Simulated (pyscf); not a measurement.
## Four-centre exchange: H₂P–PH₂ + gallane (GaH₃) -> H₂P–PH–GaH₂ + hydrogen (H₂)

Gas phase, singlet surface, charge 0. Bonds broken: P1–H3, Ga7–H8. Bonds formed: P1–Ga7, H3–H8. Single points on ωB97X-D3(BJ)/def2-SVP structures (PySCF, gas phase).

Transition state (Å):

```xyz
10

P     -0.1183     0.7968    -0.0032
P      1.1795    -0.3483    -1.3235
H     -0.1935     0.7776     1.6611
H     -0.4901     1.9570    -0.7119
H      0.6813    -1.6226    -0.9370
H      2.3135    -0.4120    -0.4665
Ga    -1.8253    -0.3170     1.3041
H     -0.8051     0.3983     2.5387
H     -3.1880     0.4377     1.3077
H     -1.5186    -1.8474     1.3028
```

One imaginary mode, 1417i cm⁻¹; descent along it reached the two sides named, in the forms told below.

```json
[
 {"bond": "P1–H3", "change": "breaks", "reactant side (Å)": "1.414", "saddle": "1.666", "product side": "3.5"},
 {"bond": "Ga7–H8", "change": "breaks", "reactant side (Å)": "1.573", "saddle": "1.754", "product side": "2.6"},
 {"bond": "P1–Ga7", "change": "forms", "reactant side (Å)": "2.506", "saddle": "2.421", "product side": "2.299"},
 {"bond": "H3–H8", "change": "forms", "reactant side (Å)": "3.8", "saddle": "1.135", "product side": "0.763"}
]
```

Electronic energies relative to the separated reactants (eV):

```json
[
 {"level": "ωB97X-D3(BJ)/def2-TZVP", "barrier": "0.92", "reaction energy": "-0.64", "reverse barrier": "1.56"},
 {"level": "PBE/def2-TZVP", "barrier": "0.73", "reaction energy": "-0.51", "reverse barrier": "1.24"},
 {"level": "r²SCAN/def2-TZVP", "barrier": "0.74", "reaction energy": "-0.55", "reverse barrier": "1.29"},
 {"level": "B3LYP-D3(BJ)/def2-TZVP", "barrier": "0.99", "reaction energy": "-0.42", "reverse barrier": "1.41"},
 {"level": "PBE0-D3(BJ)/def2-TZVP", "barrier": "0.78", "reaction energy": "-0.52", "reverse barrier": "1.30"},
 {"level": "M06-2X/def2-TZVP", "barrier": "1.01", "reaction energy": "-0.56", "reverse barrier": "1.57"},
 {"level": "ωB97M-D3(BJ)/def2-TZVP", "barrier": "1.16", "reaction energy": "-0.37", "reverse barrier": "1.53"},
 {"level": "HF/def2-TZVP", "barrier": "1.90", "reaction energy": "+0.05", "reverse barrier": "1.85"}
]
```

With ωB97M-D3(BJ)/def2-TZVP energies and thermal terms (ideal gas, 1 atm, RRHO with modes under 100 cm⁻¹ raised to 100, one conformer, R ln 2 for chiral ones without a mode under 150 cm⁻¹), in eV:

```
T (K)   ΔH‡   ΔG‡     ΔH     ΔG
-----  ----  ----  -----  -----
298    1.13  1.56  -0.39  -0.29
600    1.15  1.99  -0.34  -0.21
900    1.19  2.39  -0.30  -0.16
1200   1.22  2.79  -0.28  -0.11
```

On the reactant side the descent ends in an adduct with a Ga–P contact (not fully relaxed), 0.86 eV under the separated species and 1.78 eV under the saddle at ωB97X-D3(BJ)/def2-TZVP. What is counted as formed (Ga–P) is already present as a longer contact in the reactant adduct; forming that adduct is a step of its own. H₂P–PH–GaH₂ is closed by a dative Ga–P contact. H₂P–PH–GaH₂ lies 0.38 eV over its isomer H₂P–GaH–PH₂ (electronic energy, ωB97M-D3(BJ)/def2-TZVP). This is the saddle that the search found; another between the same sides may lie lower. Elements up to Kr have no core potential and no relativistic terms here.
